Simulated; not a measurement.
**Nudged elastic band run: C₃H₆FNS**

input.yaml

```yaml
crystal:
  periodic: [false, false, false]
  atoms:
    - { symbol: F, position_ang: [-1.881701, -1.155892, 0.858128] }
    - { symbol: C, position_ang: [-1.292211, -0.618933, -0.250571] }
    - { symbol: "N", position_ang: [0.037723, -1.077766, -0.379356] }
    - { symbol: C, position_ang: [0.918365, -0.232976, 0.405214] }
    - { symbol: C, position_ang: [0.552282, 1.228699, 0.132272] }
    - { symbol: S, position_ang: [-1.258705, 1.226933, -0.064524] }
    - { symbol: H, position_ang: [-1.900201, -0.894784, -1.125408] }
    - { symbol: H, position_ang: [0.312305, -1.111923, -1.357062] }
    - { symbol: H, position_ang: [0.759301, -0.460176, 1.470791] }
    - { symbol: H, position_ang: [1.969489, -0.453559, 0.168238] }
    - { symbol: H, position_ang: [1.027484, 1.605349, -0.788279] }
    - { symbol: H, position_ang: [0.832968, 1.889828, 0.964659] }
basis:
  gaussian: { orbitals: def2-SVP }
hamiltonian:
  xc: pbe0
  dispersion: d4
neb:
  order_check: false
  images: 9
  f_tol: 0.03
  max_iterations: 54
  initial_path: linear
  final_atoms:
    - { symbol: F, position_ang: [-2.03680499, -1.40386732, 0.82075016] }
    - { symbol: C, position_ang: [-2.03147207, -0.59892632, -0.23259172] }
    - { symbol: "N", position_ang: [0.7438637, -0.86751887, -0.34649944] }
    - { symbol: C, position_ang: [1.03005303, 0.16057333, 0.5273626] }
    - { symbol: C, position_ang: [1.12714844, 1.45982447, 0.21010442] }
    - { symbol: S, position_ang: [-2.16424941, 0.99263732, -0.13717147] }
    - { symbol: H, position_ang: [-1.96868994, -1.19087823, -1.15608579] }
    - { symbol: H, position_ang: [0.91265302, -0.67715575, -1.3279451] }
    - { symbol: H, position_ang: [1.08539648, -0.15138828, 1.57567226] }
    - { symbol: H, position_ang: [1.04340743, -1.79306557, -0.06705767] }
    - { symbol: H, position_ang: [1.05274693, 1.81023685, -0.82315809] }
    - { symbol: H, position_ang: [1.28304637, 2.20432835, 0.99072183] }
```

Command:

```bash
$ dft run input.yaml --threads 2 --pin off --max-ram 3072MiB --backend cpu --events-out ev --progress --plain --runs-dir out
```

Output, in part (warnings, iteration lines):

```
NEB end point (image 0): max|allowed force component| = 6.776e-3 eV/Å (the criterion of neb.relax_end_points is 1.000e-2)
NEB end point (image 10): max|allowed force component| = 1.848e-2 eV/Å (the criterion of neb.relax_end_points is 1.000e-2)
NEB iter   1: max|band force component| = 5.429e0 eV/Å  barrier→ = 4.8316 eV  barrier← = 3.2476 eV  Δτ_max = 0.2000 Å  (314 SCF iters)
NEB iter   2: max|band force component| = 3.206e0 eV/Å  barrier→ = 4.2934 eV  barrier← = 2.7094 eV  Δτ_max = 0.1976 Å  (297 SCF iters)
NEB iter   3: max|band force component| = 4.177e0 eV/Å  barrier→ = 4.2462 eV  barrier← = 2.6622 eV  Δτ_max = 0.1006 Å  (299 SCF iters)
NEB iter   4: max|band force component| = 1.156e0 eV/Å  barrier→ = 4.1254 eV  barrier← = 2.5414 eV  Δτ_max = 0.2000 Å  (283 SCF iters)
NEB iter   5: max|band force component| = 8.151e-1 eV/Å  barrier→ = 3.8526 eV  barrier← = 2.2686 eV  Δτ_max = 0.1164 Å  (279 SCF iters)
NEB iter   6: max|band force component| = 5.599e-1 eV/Å  barrier→ = 3.8199 eV  barrier← = 2.2359 eV  Δτ_max = 0.1106 Å  (282 SCF iters)
NEB iter   7: max|band force component| = 8.481e-1 eV/Å  barrier→ = 3.8415 eV  barrier← = 2.2575 eV  Δτ_max = 0.0553 Å  (277 SCF iters)
NEB iter   8: max|band force component| = 1.514e0 eV/Å  barrier→ = 3.8655 eV  barrier← = 2.2815 eV  Δτ_max = 0.0279 Å  (277 SCF iters)
NEB iter   9: max|band force component| = 6.983e-1 eV/Å  barrier→ = 3.8534 eV  barrier← = 2.2694 eV  Δτ_max = 0.0564 Å  (274 SCF iters)
NEB iter  10: max|band force component| = 1.375e0 eV/Å  barrier→ = 3.7773 eV  barrier← = 2.1933 eV  Δτ_max = 0.0281 Å  (279 SCF iters)
NEB iter  11: max|band force component| = 5.961e-1 eV/Å  barrier→ = 3.7390 eV  barrier← = 2.1550 eV  Δτ_max = 0.0553 Å  (280 SCF iters)
NEB iter  12: max|band force component| = 8.904e-1 eV/Å  barrier→ = 3.7228 eV  barrier← = 2.1387 eV  Δτ_max = 0.0279 Å  (277 SCF iters)
NEB iter  13: max|band force component| = 6.352e-1 eV/Å  barrier→ = 3.7232 eV  barrier← = 2.1392 eV  Δτ_max = 0.0279 Å  (267 SCF iters)
NEB iter  14: max|band force component| = 6.486e-1 eV/Å  barrier→ = 3.7210 eV  barrier← = 2.1370 eV  Δτ_max = 0.0278 Å  (271 SCF iters)
NEB iter  15: max|band force component| = 6.978e-1 eV/Å  barrier→ = 3.7156 eV  barrier← = 2.1316 eV  Δτ_max = 0.0278 Å  (272 SCF iters)
NEB iter  16: max|band force component| = 7.262e-1 eV/Å  barrier→ = 3.7088 eV  barrier← = 2.1248 eV  Δτ_max = 0.0555 Å  (282 SCF iters)
NEB iter  17: max|band force component| = 7.204e-1 eV/Å  barrier→ = 3.6982 eV  barrier← = 2.1142 eV  Δτ_max = 0.1106 Å  (278 SCF iters)
NEB iter  18: max|band force component| = 7.001e-1 eV/Å  barrier→ = 3.6989 eV  barrier← = 2.1149 eV  Δτ_max = 0.1102 Å  (272 SCF iters)
NEB iter  19: max|band force component| = 3.105e0 eV/Å  barrier→ = 3.6926 eV  barrier← = 2.1086 eV  Δτ_max = 0.0572 Å  (262 SCF iters)
NEB iter  20: max|band force component| = 6.282e-1 eV/Å  barrier→ = 3.6903 eV  barrier← = 2.1063 eV  Δτ_max = 0.1111 Å  (276 SCF iters)
NEB iter  21: max|band force component| = 2.512e0 eV/Å  barrier→ = 3.7040 eV  barrier← = 2.1200 eV  Δτ_max = 0.0544 Å  (280 SCF iters)
NEB iter  22: max|band force component| = 8.200e-1 eV/Å  barrier→ = 3.6981 eV  barrier← = 2.1141 eV  Δτ_max = 0.1097 Å  (255 SCF iters)
NEB iter  23: max|band force component| = 4.426e-1 eV/Å  barrier→ = 3.6938 eV  barrier← = 2.1098 eV  CI = image 4  Δτ_max = 0.1122 Å  (247 SCF iters)
NEB iter  24: max|band force component| = 1.672e0 eV/Å  barrier→ = 3.7054 eV  barrier← = 2.1214 eV  CI = image 4  Δτ_max = 0.0566 Å  (267 SCF iters)
NEB iter  25: max|band force component| = 4.817e-1 eV/Å  barrier→ = 3.7052 eV  barrier← = 2.1212 eV  CI = image 4  Δτ_max = 0.1120 Å  (248 SCF iters)
NEB iter  26: max|band force component| = 1.110e0 eV/Å  barrier→ = 3.7051 eV  barrier← = 2.1211 eV  CI = image 4  Δτ_max = 0.0558 Å  (244 SCF iters)
NEB iter  27: max|band force component| = 1.043e0 eV/Å  barrier→ = 3.7051 eV  barrier← = 2.1211 eV  CI = image 4  Δτ_max = 0.0277 Å  (235 SCF iters)
NEB iter  28: max|band force component| = 6.375e-1 eV/Å  barrier→ = 3.7051 eV  barrier← = 2.1211 eV  CI = image 4  Δτ_max = 0.0560 Å  (236 SCF iters)
NEB iter  29: max|band force component| = 1.170e0 eV/Å  barrier→ = 3.7051 eV  barrier← = 2.1211 eV  CI = image 4  Δτ_max = 0.0282 Å  (227 SCF iters)
NEB iter  30: max|band force component| = 1.009e0 eV/Å  barrier→ = 3.7051 eV  barrier← = 2.1211 eV  CI = image 4  Δτ_max = 0.0139 Å  (221 SCF iters)
NEB iter  31: max|band force component| = 3.546e-1 eV/Å  barrier→ = 3.7051 eV  barrier← = 2.1211 eV  CI = image 4  Δτ_max = 0.0277 Å  (223 SCF iters)
NEB iter  32: max|band force component| = 3.331e-1 eV/Å  barrier→ = 3.7051 eV  barrier← = 2.1211 eV  CI = image 4  Δτ_max = 0.0127 Å  (219 SCF iters)
NEB iter  33: max|band force component| = 3.023e-1 eV/Å  barrier→ = 3.7051 eV  barrier← = 2.1211 eV  CI = image 4  Δτ_max = 0.0135 Å  (208 SCF iters)
NEB iter  34: max|band force component| = 1.402e-1 eV/Å  barrier→ = 3.7051 eV  barrier← = 2.1211 eV  CI = image 4  Δτ_max = 0.0138 Å  (210 SCF iters)
NEB iter  35: max|band force component| = 3.578e-1 eV/Å  barrier→ = 3.7051 eV  barrier← = 2.1211 eV  CI = image 4  Δτ_max = 0.0068 Å  (208 SCF iters)
NEB iter  36: max|band force component| = 1.421e-1 eV/Å  barrier→ = 3.7051 eV  barrier← = 2.1211 eV  CI = image 4  Δτ_max = 0.0139 Å  (201 SCF iters)
NEB iter  37: max|band force component| = 1.156e-1 eV/Å  barrier→ = 3.7051 eV  barrier← = 2.1211 eV  CI = image 4  Δτ_max = 0.0069 Å  (211 SCF iters)
NEB iter  38: max|band force component| = 1.322e-1 eV/Å  barrier→ = 3.7051 eV  barrier← = 2.1211 eV  CI = image 4  Δτ_max = 0.0035 Å  (201 SCF iters)
NEB iter  39: max|band force component| = 7.685e-2 eV/Å  barrier→ = 3.7051 eV  barrier← = 2.1211 eV  CI = image 4  Δτ_max = 0.0035 Å  (180 SCF iters)
NEB iter  40: max|band force component| = 7.372e-2 eV/Å  barrier→ = 3.7051 eV  barrier← = 2.1211 eV  CI = image 4  Δτ_max = 0.0035 Å  (176 SCF iters)
NEB iter  41: max|band force component| = 6.792e-2 eV/Å  barrier→ = 3.7051 eV  barrier← = 2.1211 eV  CI = image 4  Δτ_max = 0.0069 Å  (184 SCF iters)
NEB iter  42: max|band force component| = 8.558e-2 eV/Å  barrier→ = 3.7051 eV  barrier← = 2.1211 eV  CI = image 4  Δτ_max = 0.0035 Å  (197 SCF iters)
NEB iter  43: max|band force component| = 6.593e-2 eV/Å  barrier→ = 3.7051 eV  barrier← = 2.1211 eV  CI = image 4  Δτ_max = 0.0035 Å  (177 SCF iters)
NEB iter  44: max|band force component| = 1.633e-1 eV/Å  barrier→ = 3.7051 eV  barrier← = 2.1211 eV  CI = image 4  Δτ_max = 0.0017 Å  (175 SCF iters)
NEB iter  45: max|band force component| = 5.482e-2 eV/Å  barrier→ = 3.7051 eV  barrier← = 2.1211 eV  CI = image 4  Δτ_max = 0.0035 Å  (180 SCF iters)
NEB iter  46: max|band force component| = 5.477e-2 eV/Å  barrier→ = 3.7051 eV  barrier← = 2.1211 eV  CI = image 4  Δτ_max = 0.0035 Å  (189 SCF iters)
NEB iter  47: max|band force component| = 2.165e-1 eV/Å  barrier→ = 3.7051 eV  barrier← = 2.1211 eV  CI = image 4  Δτ_max = 0.0017 Å  (176 SCF iters)
NEB iter  48: max|band force component| = 6.455e-2 eV/Å  barrier→ = 3.7051 eV  barrier← = 2.1211 eV  CI = image 4  Δτ_max = 0.0035 Å  (182 SCF iters)
NEB iter  49: max|band force component| = 4.527e-2 eV/Å  barrier→ = 3.7051 eV  barrier← = 2.1211 eV  CI = image 4  Δτ_max = 0.0017 Å  (186 SCF iters)
NEB iter  50: max|band force component| = 8.832e-2 eV/Å  barrier→ = 3.7051 eV  barrier← = 2.1211 eV  CI = image 4  Δτ_max = 0.0009 Å  (173 SCF iters)
NEB iter  51: max|band force component| = 3.757e-2 eV/Å  barrier→ = 3.7051 eV  barrier← = 2.1211 eV  CI = image 4  Δτ_max = 0.0017 Å  (165 SCF iters)
NEB iter  52: max|band force component| = 4.344e-2 eV/Å  barrier→ = 3.7051 eV  barrier← = 2.1211 eV  CI = image 4  Δτ_max = 0.0009 Å  (178 SCF iters)
NEB iter  53: max|band force component| = 4.190e-2 eV/Å  barrier→ = 3.7051 eV  barrier← = 2.1211 eV  CI = image 4  Δτ_max = 0.0017 Å  (168 SCF iters)
NEB iter  54: max|band force component| = 7.687e-2 eV/Å  barrier→ = 3.7051 eV  barrier← = 2.1211 eV  CI = image 4  Δτ_max = 0.0009 Å  (167 SCF iters)
Error: NEB band did not converge after 54 iterations: max|band force component| = 7.69e-2 eV/Å (threshold 3.0e-2); raise `neb.max_iterations` in a new run, which can start from the last band evaluated (`neb.initial_path`, with `crystal.atoms` and `neb.final_atoms` set to its first and last images), …
```

The run ended unconverged. The band didn't meet its force threshold, so its energies are provisional: the largest band force was still 0.08 eV/Å, and over the last iterations the top stayed at 3.71 eV. The orbitals stay closed-shell, which can raise the energy where a bond breaks towards radicals; this wasn't checked here.

Final band (atoms are numbered from 1 in the order of the input):

| image | path coordinate (Å) | energy (eV) | C2–N3 (Å) | C4–H10 (Å) | C5–S6 (Å) |
| --- | --- | --- | --- | --- | --- |
| 0 | 0.00 | 0.00 | 1.41 | 1.10 | 1.82 |
| 1 | 0.40 | 0.16 | 1.41 | 1.10 | 1.84 |
| 2 | 0.80 | 1.00 | 1.39 | 1.11 | 1.87 |
| 3 | 1.20 | 2.61 | 1.40 | 1.19 | 1.89 |
| 4 | 1.60 | 3.71 | 1.49 | 1.45 | 1.92 |
| 5 | 2.05 | 3.01 | 1.60 | 1.81 | 2.02 |
| 6 | 2.50 | 2.43 | 1.94 | 1.99 | 2.41 |
| 7 | 2.95 | 1.84 | 2.34 | 2.05 | 2.77 |
| 8 | 3.40 | 1.63 | 2.59 | 2.06 | 3.09 |
| 9 | 3.84 | 1.59 | 2.74 | 2.05 | 3.42 |
| 10 | 4.28 | 1.58 | 2.79 | 2.04 | 3.34 |

The run took 27 min on 2 threads of Arm Neoverse V1, on a shared host, peak memory 0.31 GiB.
